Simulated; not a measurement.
The gradient vanishes at this geometry of [C2H5]+.

```xyz
7

C      0.7004    -0.1037    -0.0518
C     -0.5912     0.2200     0.3257
H      1.3203     0.6150    -0.5988
H      1.1280    -1.0809     0.1978
H     -1.2079    -0.4954     0.8805
H     -1.0157     1.2004     0.0839
H     -0.3339    -0.3556    -0.8375
```
Charge +1, spin multiplicity 1.

Q: Is this stationary point a minimum or a saddle point for PBE-D3(BJ)/def2-TZVP, restricted? Give the evidence from the Hessian.

A: Minimum. Harmonic wavenumbers (cm⁻¹): 652, 808, 1012, 1055, 1103, 1210 (the lowest ones). The finite-difference Hessian keeps the D3 coordination weights fixed.
